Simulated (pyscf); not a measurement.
Thermochemistry of product channels of HO–Hf(Cl)(Cl)–Cl (SMILES [OH][Hf]([Cl])([Cl])[Cl]) + H• (SMILES [H]) on the doublet surface, in eV, from ωB97M-D3(BJ)/def2-TZVP energies (ideal gas, 1 atm, RRHO with modes under 100 cm⁻¹ raised to 100, one conformer, R ln 2 for rigid chiral ones). Single points on ωB97X-D3(BJ)/def2-SVP structures (PySCF, gas phase).

```json
[
 {"products": "OH• (SMILES [OH]) + Cl–HfH(Cl)–Cl (SMILES [Cl][HfH]([Cl])[Cl])", "ΔE": "___", "ΔH(298 K)": "+2.40", "ΔG(298 K)": "+2.30", "ΔG(1200 K)": "___"},
 {"products": "[O–HfH(Cl)–Cl]• (SMILES [O][HfH]([Cl])[Cl]) + HCl (SMILES Cl)", "ΔE": "+2.89", "ΔH(298 K)": "+2.90", "ΔG(298 K)": "+2.75", "ΔG(1200 K)": "+2.44"}
]
```

Problem. Fill in the missing entries.

Solution. 
- OH• (SMILES [OH]) + Cl–HfH(Cl)–Cl (SMILES [Cl][HfH]([Cl])[Cl]), ΔE: +2.37
- OH• (SMILES [OH]) + Cl–HfH(Cl)–Cl (SMILES [Cl][HfH]([Cl])[Cl]), ΔG(1200 K): +2.12

These are energies of the channels, which say nothing of barriers. [O–HfH(Cl)–Cl]• lies 2.28 eV over its isomer [HO–Hf(Cl)–Cl]•, and others may lie lower still (electronic energy, ωB97M-D3(BJ)). Left out: orbital degeneracy and the spin-orbit lowering of OH. Open-shell species with a d-block atom are single-reference here; other states, and whether the spin sits on metal or ligand, were not checked. Elements past Kr carry the def2 core potentials, without spin-orbit coupling.
